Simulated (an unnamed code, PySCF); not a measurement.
Species: Li, charge 0, multiplicity 2.

Total electronic energies in hartree. Cores are frozen in the correlated levels unless marked. UHF or UKS for open shells. No spin-orbit coupling. No relativistic terms. Basis-set limits of correlation are two-point, X^-3; Hartree-Fock from the larger set. The bracket is a focal-point correction in the basis named.

| level | program | energy (Eh) |
|---|---|---|
| HF/def2-SVPD | unnamed code | -7.42507 |
| HF/def2-TZVPPD | unnamed code | -7.43268 |
| HF/def2-QZVPP | unnamed code | -7.43274 |
| HF/def2-QZVPPD | unnamed code | -7.43274 |
| RI-HF/def2-QZVPP | unnamed code | -7.43274 |
| TPSS/def2-TZVPD | PySCF | -7.48862 |
| B97M-V/def2-TZVPD | unnamed code | -7.50733 |
| PBE0/def2-TZVP | unnamed code | -7.46705 |
| BHLYP/def2-TZVPD | unnamed code | -7.48383 |
| r2SCAN0/def2-TZVPD | unnamed code | -7.47912 |
| PW6B95/def2-TZVPD | PySCF | -7.50650 |
| CAM-B3LYP/def2-TZVPD | PySCF | -7.47131 |
| wB97X/def2-TZVPD | unnamed code | -7.48184 |
| MP2/6-31G | unnamed code | -7.43124 |
| MP2/def2-SVP | unnamed code | -7.42507 |
| RI-MP2/CBS(def2-TZVPPD,def2-QZVPPD) | unnamed code | -7.4327 |
| SCS-MP2/def2-SVP | unnamed code | -7.42507 |
| SCS-MP2/def2-TZVPPD | unnamed code | -7.43268 |
| CCSD/6-31G | unnamed code | -7.43124 |
| CCSD/def2-SVPD | unnamed code | -7.42507 |
| CCSD/def2-QZVPPD | unnamed code | -7.43274 |
| RI-MP2/CBS(def2-TZVPPD,def2-QZVPPD)+[CCSD(T)-MP2]/def2-SVPD | unnamed code | -7.4327 |
| CCSD(T)/CBS(def2-TZVPPD,def2-QZVPPD) | unnamed code | -7.4327 |

Totals of different functionals don't rank their quality; only differences between species are comparable.

The unnamed code is a first-principles code.
